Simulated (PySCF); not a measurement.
Work out the structure from these simulated measurements.

Formula: C5H8O.

| Quantity | Value |
| --- | --- |
| UV, first state | lowest singlet excitation: 5.88 eV (211 nm, f = 0.002) [TDDFT PBE0/def2-SVPD] |
| NMR, other nuclei | isotropic shieldings of nuclei other than C and H, by class: 196 (1 O) ppm [GIAO PBE0/pcSseg-1] |
| Dipole | 0.90 D [PBE0/def2-SVPD] |
| 13C NMR | chemical shifts (computed TMS as zero) by class: 159.9 (1 C), 144.6 (1 C), 122.5 (1 C), 87.0 (1 C), 72.4 (1 C) ppm [GIAO PBE0/pcSseg-1] |
| 1H NMR | chemical shifts (computed TMS as zero) by class: 6.79 (1 H), 6.48 (1 H), 5.56 (1 H), 5.49 (1 H), 4.30 (2 H), 4.16 (1 H), 4.04 (1 H) ppm [GIAO PBE0/pcSseg-1] |
| Triplet | lowest triplet excitation (Tamm–Dancoff): 4.44 eV [TDA PBE0/def2-SVPD] |
| Rotational structure | rotational constants A, B, C: 13.736, 1.666, 1.540 GHz [GFN2-xTB] |
| UV, strongest line | among the 6 lowest singlet transitions: S4 at 7.19 eV (172 nm, f = 0.387) [TDDFT PBE0/def2-SVPD] |

Gas-phase values; electronic properties from PySCF, density fitting. Levels stand in brackets. One conformer (not necessarily the lowest) at the GFN2-xTB geometry, without solvent, vibrations or thermal averaging. NMR classes are plain means over equivalent atoms (diastereotopic ones count apart unless rotation or inversion swaps them), as if these changed places fast.

Problem. Propose a structure and show how it fits.

Solution. Numbering: `[CH2:1]=[CH:2][CH2:3][O:4][CH:5]=[CH2:6]`. Its formula, C5H8O, gives 2 degrees of unsaturation: 0 rings and 2 π bonds in the structure found. 5 carbons fall into 5 classes; from least to most shielded: vinylic carbon bearing oxygen [C5] (159.9 ppm), alkene CH carbon [C2] (144.6 ppm), terminal =CH2 carbon [C1] (122.5 ppm), terminal =CH2 carbon [C6] (87.0 ppm), sp3 carbon bound to oxygen [C3] (72.4 ppm). Hydrogen classes from least to most shielded: 1 H on a vinylic carbon bearing oxygen, C5 (6.79 ppm), 1 H on an alkene CH carbon, C2 (6.48 ppm), 1 H on a terminal =CH2 carbon, C1 (5.56 ppm), 1 H on a terminal =CH2 carbon, C1 (5.49 ppm), 2 H on an sp3 carbon bound to oxygen, C3 (4.30 ppm), 1 H on a terminal =CH2 carbon, C6 (4.16 ppm), 1 H on a terminal =CH2 carbon, C6 (4.04 ppm). The other shieldings belong to: 196 ppm, ether oxygen [O4]. The optimised geometry has point group C1 and is an asymmetric top. Structure: `C(OC=C)C=C` (allyl vinyl ether). Computed isomers that give other values at the same levels: `C=C/C=C\CO` (13C chemical shifts (computed TMS as zero) by class: 144.8 (1 C), 139.8 (1 C), 135.5 (1 C), 125.7 (1 C), 65.8 (1 C) ppm); `OCCC1=CC1` (13C chemical shifts (computed TMS as zero) by class: 127.8 (1 C), 113.9 (1 C), 62.0 (1 C), 35.2 (1 C), 6.5 (1 C) ppm); `CC(=O)C1CC1` (rotational constant A: 7.168 GHz; this holds for the one conformer computed). The assignments are read from this structure; whether some other isomer fits the data as well wasn't checked.

Shape of the structure used: `[CH2:1]=[CH:2][CH2:3][O:4][CH:5]=[CH2:6]`: C1–C2–C3–O4 -137°, C2–C3–O4–C5 -179°, C3–O4–C5–C6 0°.

Time and hardware: 5 timed runs behind this (inputs of 14 atoms) took 12 to 48 s of wall time each (median 15 s), on one thread of Arm Neoverse V1 (where recorded). Of these: PBE0/pcSseg-1 NMR shielding (3 runs), 12 to 15 s each; TDDFT PBE0/def2-SVPD, 19 s. Each time covers all that its run computed. Some hosts were shared with other jobs, which can slow a run.
